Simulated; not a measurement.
Reaction: C2H5 (SMILES [CH2]C, doublet) → C2H5- (SMILES [CH2-]C) (an electron is taken up)
Each species at its own B3LYP-D3(BJ)/def2-TZVP minimum.

Total energies in hartree. Radicals and triplets start from unrestricted determinants; spin-orbit coupling is neglected. Correlated methods leave the cores frozen. No relativity.

| species | HF/aug-cc-pVTZ | CCSD(T)/aug-cc-pVTZ | HF/aug-cc-pVQZ | CCSD(T)/aug-cc-pVQZ | CCSD(T)/aug-cc-pVDZ | CCSDT(Q)/aug-cc-pVDZ |
|---|---|---|---|---|---|---|
| 1: C2H5 (SMILES [CH2]C, doublet) | -78.62850 | -79.00792 | -78.63325 | -79.02759 | -78.93062 | -78.93179 |
| 2: C2H5- (SMILES [CH2-]C) | -78.56242 | -78.99692 | -78.56717 | -79.01725 | -78.91765 | -78.91909 |

Work out the adiabatic electron affinity (0 K, harmonic B3LYP-D3(BJ) zero-point energies), positive where energy is released in eV: take Hartree-Fock from aug-cc-pVQZ, extrapolate the CCSD(T) correlation energy as X^-3 (X = 3, 4), and add CCSDT(Q) - CCSD(T) in aug-cc-pVDZ. The further terms named in the bracket sum to +0.00210 hartree. 1 hartree = 27.211 eV.


Species 1: correlation (64·(-0.39434) - 27·(-0.37942))/37 = -0.40523; step -0.00117; E1 = -78.63325 + (-0.40523) + (-0.00117) = -79.03965
Species 2: correlation (64·(-0.45008) - 27·(-0.43450))/37 = -0.46145; step -0.00144; E2 = -78.56717 + (-0.46145) + (-0.00144) = -79.03006
+1·E1 -1·E2 +0.00210 = -0.00749 hartree = -0.20 eV.
